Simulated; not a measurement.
Input (PBE0/6-31G*):

Input:
```yaml
crystal:
  periodic: [false, false, false]
  atoms:
    - {symbol: N, position_ang: [-0.00000000, -0.00000000, -0.55206952]}
    - {symbol: N, position_ang: [0.00000000, 0.00000000, 0.55206952]}
basis:
  gaussian:
    orbitals: 6-31G*
hamiltonian:
  xc: {name: PBE0}
total_charge: 1
magnetization: {spin_polarized: true, initial_magnetization: 1}
```

End of the output:

```
integrals: 0.00 GiB planned
274 factors; integrals over basis functions are off by at most 7.6e-4 eV
mean field: 0.07 GiB planned
mean field evaluation 1: about -2959.8623 eV, gradient 1.8e1 eV
mean field evaluation 2: about -2960.9377 eV, gradient 8.8e0 eV
mean field evaluation 4: about -2961.2540 eV, gradient 1.8e-2 eV
mean field evaluation 8: about -2961.2505 eV, gradient 2.0e-3 eV
mean field evaluation 16: about -2960.6355 eV, gradient 5.0e0 eV
mean field -2961.25051600 eV, -108.8239492554 hartree, gradient 6.5e-6 eV, S^2 0.754182; 1 other end points of the search recorded, 0 dependent functions left out
reference -2961.25052225 eV, -108.8239494850 hartree; 7, 6 occupied and 23, 24 virtual orbitals, 274 factors
Total energy: -2961.25052225 eV, -108.8239494850 hartree
```
